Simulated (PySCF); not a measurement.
A GIAO shielding run with PySCF (density fitting, non-relativistic, gas phase) on `C(=C/C)/C(F)F`, C4H6F2:

```
$ OMP_NUM_THREADS=1 python probes_run.py task.json out

{"job": {"kind": "nmr", "xc": "PBE0", "basis": "cc-pVDZ", "pop": true}, "charge": 0, "multiplicity": 1}
C      1.600099    -0.244059     0.021927
C      0.592965     0.779618    -0.381560
C     -0.734936     0.696986    -0.258868
C     -1.474893    -0.459340     0.340544
F     -1.128084    -1.634512    -0.246592
F     -2.803774    -0.288405     0.162013
H      1.149960    -1.131456     0.484154
H      2.172144    -0.582672    -0.857732
H      2.333657     0.190761     0.720577
H      0.995383     1.695025    -0.831497
H     -1.372576     1.522766    -0.587356
H     -1.294268    -0.573542     1.426025
```

Hardware: 1 thread of an Arm Neoverse V1, shared host. The job also computes population analyses, field gradients.

Q: How large is the calculation?

A: 48 electrons, 114 basis functions and 610 auxiliary functions.

Q: How long does it take, and how much memory does it need?

A: 8.2 s of wall time, with 13 SCF cycles and 4 response iterations; peak memory 0.63 GiB. Times on a shared host scatter by some tens of per cent.

Q: And these other runs on the same molecule and hardware: GIAO shielding at PBE0/6-311+G(2d,p); GIAO shielding at PBE0/6-31G*; GIAO shielding at PBE0/IGLO-III; GIAO shielding at PBE0/aug-cc-pVDZ; GIAO shielding at PBE0/cc-pVTZ; GIAO shielding at PBE0/def2-SVP?

A: PBE0/6-311+G(2d,p): 198 functions, 19 s; PBE0/6-31G*: 96 functions, 6.8 s; PBE0/IGLO-III: 270 functions, 29 s; PBE0/aug-cc-pVDZ: 192 functions, 18 s; PBE0/cc-pVTZ: 264 functions, 28 s; PBE0/def2-SVP: 114 functions, 7.9 s.
